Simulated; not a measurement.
Consider the formal exchange of groups at a C–C bond: `CN=C(O)C=N` + CH₄ → `C/N=C(\C)O` + `C=N`.

Gas-phase electronic energies from the program, PBE0-D4/def2-TZVP geometries. CCSD(T)/CBS is the MP2 limit (def2-TZVPP, def2-QZVPP) plus CCSD(T) − MP2 in def2-TZVPP, frozen cores. This one scheme is used for every species. Each species was taken in one conformer, which may not be the lowest.

```json
{"species": "`CN=C(O)C=N`", "HF/CBS(def2) energy (Eh)": "-300.96088"}
{"species": "CH₄", "HF/CBS(def2) energy (Eh)": "-40.21695"}
{"species": "`C/N=C(\\C)O`", "HF/CBS(def2) energy (Eh)": "-247.09724"}
{"species": "`C=N`", "HF/CBS(def2) energy (Eh)": "-94.07691"}
```

(1) Work out ΔE.

Largest T1 diagnostic among the species: 0.013.

Results:

(1) ΔE = (-247.09724) + (-94.07691) − (-300.96088) − (-40.21695) = 0.00368 Eh = +9.7 kJ/mol. CCSD(T)/CBS gives +17.1 kJ/mol.

In def2-TZVPP, CCSD(T) changes the Hartree–Fock value by +7.6 kJ/mol (the triples alone add +2.8 kJ/mol) and MP2 changes it by +9.4 kJ/mol.

Wall times of runs on species here: CCSD(T)/def2-TZVPP single point (4 runs), 0.55 s to 4.6 min each. They ran on 2 to 4 threads of Arm Neoverse V1 or Intel Xeon Platinum 8488C (where recorded). Some shared hosts; development build.
